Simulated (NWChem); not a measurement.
# PBE/3-21G run of C4H6 (1,3-butadiene)

Aim: the vertical ionisation energy of C4H6 (1,3-butadiene) at PBE/3-21G, from 2 runs. 

Program for the calculation: NWChem 7.3.0.

## Step 1: The system as given

The species is C4H6 (10 atoms), typed as a singlet with charge 0. As SMILES, `C=CC=C`. The coordinates come from a PBE0-D4/def2-TZVP relaxation.

Bond lengths: C1–C2 1.332 Å, C2–C3 1.449 Å, C3–C4 1.332 Å, C1–H5 1.085 Å, C1–H6 1.083 Å, C2–H7 1.088 Å, C3–H8 1.088 Å, C4–H9 1.085 Å, C4–H10 1.083 Å. Some angles: C1–C2–C3 124.1°, C2–C3–C4 124.1°, C1–C2–H7 119.5°, C3–C2–H7 116.4°, C2–C1–H5 121.2°, C2–C1–H6 121.7°, C2–C3–H8 116.4°, C4–C3–H8 119.5°, C3–C4–H9 121.2°, C3–C4–H10 121.7°.

## Step 2: A single-point energy at PBE/3-21G

Input file c4h6.nw:

```
start c4h6
memory 2200 mb
charge 0

geometry noautosym nocenter noautoz
  C       -1.238700       0.817200      -1.071400
  C       -0.552400       0.453400       0.010700
  C        0.569100      -0.463500      -0.010200
  C        1.255300      -0.827500       1.072000
  H       -0.984700       0.433100      -2.054200
  H       -2.072000       1.506400      -1.011400
  H       -0.830800       0.855200       0.982800
  H        0.847600      -0.865200      -0.982300
  H        1.001000      -0.443600       2.054900
  H        2.088600      -1.516600       1.012000
end

basis "ao basis" spherical bse
  C library 3-21G
  H library 3-21G
end

dft
  xc xpbe96 cpbe96
  mult 1
  grid fine
  convergence energy 1e-08
  maxiter 100
  mulliken
  noprint "final vectors analysis"
end

task dft energy
```

The run is started by

```sh
$ nwchem c4h6.nw > c4h6.out
```

Standard output:

```text
Northwest Computational Chemistry Package (NWChem) 7.3.0
             --------------------------------------------------------

           Job information
           ---------------

    nwchem branch   = 7.3.0
    use scalapack   = T
    input           = c4h6.nw
    prefix          = c4h6.
    data base       = ./c4h6.db
    status          = startup
    nproc           =        1

           Memory information
           ------------------

    heap     =     72089600 doubles =      550.0 Mbytes
    stack    =     72089597 doubles =      550.0 Mbytes
    global   =    144179200 doubles =     1100.0 Mbytes (distinct from heap & stack)
    total    =    288358397 doubles =     2200.0 Mbytes
    verify   = yes
    hardfail = no

           Directory information
           ---------------------

  0 permanent = .
  0 scratch   = .

                                NWChem Input Module
                                -------------------

 Scaling coordinates for geometry "geometry" by  1.889725989
 (inverse scale =  0.529177249)

                             Geometry "geometry" -> ""
                             -------------------------

 Output coordinates in angstroms (scale by  1.889725989 to convert to a.u.)

[... 16 lines left out ...]
            Nuclear Dipole moment (a.u.)
[... 77 lines left out ...]
  convergence criterion.
[... 16 lines left out ...]
          Convergence on density requested:  1.00D-05
[... 19 lines left out ...]
          Spatial weights used:  Erf1
[... 3 lines left out ...]
          Convergence aids based upon iterative change in
[... 27 lines left out ...]
 Total energy =    -155.395757
[... 1 line left out ...]
 2-e energy   =     150.041121
[... 40 lines left out ...]
         Total DFT energy =     -154.915695862237
[... 1 line left out ...]
           Coulomb energy =      177.581260459118
[... 1 line left out ...]
 Nuclear repulsion energy =      104.141012571784
[... 9 lines left out ...]
    Atom       Charge   Shell Charges
 -----------   ------   -------------------------------------------------------
    1 C    6     6.40   1.98  0.40  1.66  0.98  1.38
    2 C    6     6.20   1.99  0.40  1.68  0.92  1.22
    3 C    6     6.20   1.99  0.40  1.68  0.92  1.22
[... 6 lines of this table left out ...]
   10 H    1     0.80   0.47  0.33

     -------------------------------------------
      Total Density - Lowdin Population Analysis
     -------------------------------------------

    Atom       Charge   Shell Charges
 -----------   ------   -------------------------------------------------------
    1 C    6     6.20   1.97  0.43  1.56  0.58  1.65
    2 C    6     6.10   1.97  0.42  1.58  0.54  1.58
    3 C    6     6.10   1.97  0.42  1.58  0.54  1.58
[... 6 lines of this table left out ...]
   10 H    1     0.90   0.46  0.43

 center of mass
 --------------
 x =   0.01572316 y =  -0.00964113 z =   0.00052496

 moments of inertia (a.u.)
 ------------------
         242.272726631714         140.883368530902        -137.932521853451
         140.883368530902         346.683574384174          86.528794770695
        -137.932521853451          86.528794770695         302.663898105093

     Multipole analysis of the density
     ---------------------------------

     L   x y z        total         alpha         beta         nuclear
     -   - - -        -----         -----         ----         -------
     0   0 0 0     -0.000000    -15.000000    -15.000000     30.000000

     1   1 0 0     -0.000027     -0.235757     -0.235757      0.471487
[... 8 lines of this table left out ...]
     2   0 0 2    -16.745642    -55.160973    -55.160973     93.576304

 Task  times  cpu:        7.6s     wall:        7.6s
 Total times  cpu:        7.6s     wall:        7.6s
```

Run time: 8.4 s. Hardware: 1 thread of Intel Xeon Platinum 8259CL at 2.50GHz (Skylake/Cascade Lake), shared host; peak memory 0.12 GiB.

## Step 3: The doublet cation, same level

Input file c4h6.nw:

```
start c4h6
title "C4H6 PBE"
memory 2200 mb
charge 1

geometry noautosym nocenter noautoz
  C    -1.238700    0.817200   -1.071400
  C    -0.552400    0.453400    0.010700
  C     0.569100   -0.463500   -0.010200
  C     1.255300   -0.827500    1.072000
  H    -0.984700    0.433100   -2.054200
  H    -2.072000    1.506400   -1.011400
  H    -0.830800    0.855200    0.982800
  H     0.847600   -0.865200   -0.982300
  H     1.001000   -0.443600    2.054900
  H     2.088600   -1.516600    1.012000
end

basis spherical bse
  * library 3-21G
end

dft
  xc xpbe96 cpbe96
  mult 2
  grid fine
  convergence energy 1e-08
  maxiter 100
  mulliken
  print low
end

task dft energy
```

The run is started by

```sh
$ nwchem c4h6.nw > c4h6.out
```

Standard output (excerpt; [...] marks lines left out):

```text
[...]
         Total DFT energy =     -154.592015543706
      One electron energy =     -405.360057526655
           Coulomb energy =      169.896885206976
    Exchange-Corr. energy =      -23.269855795811
 Nuclear repulsion energy =      104.141012571784
[... 17 lines left out ...]
     --------------------------------------------
      Spin Density - Mulliken Population Analysis
[...]
      <S2> =      0.7558 (Exact =     0.7500)
[...]
```

Run time: 13 s. Hardware: 1 thread of Intel Xeon Platinum 8259CL at 2.50GHz (Skylake/Cascade Lake), shared host; peak memory 0.12 GiB.

## Step 4: What came out

Level: PBE/3-21G.

| quantity | value |
| --- | --- |
| singlet C4H6: total energy | -154.91570 Eh |
| singlet C4H6: dipole moment | 0.00 D |
| doublet cation: total energy | -154.59202 Eh |
| doublet cation: ⟨S²⟩ | 0.756 |
| vertical ionisation energy (to the doublet cation) | 8.808 eV |

**Reading.** Removing an electron at fixed nuclei costs 8.81 eV (203 kcal/mol). Mulliken charges (singlet C4H6) run from -0.40 on C1 to +0.20 on H5. Mulliken charges (doublet cation) run from -0.27 on C1 to +0.32 on H6; they depend strongly on the basis.
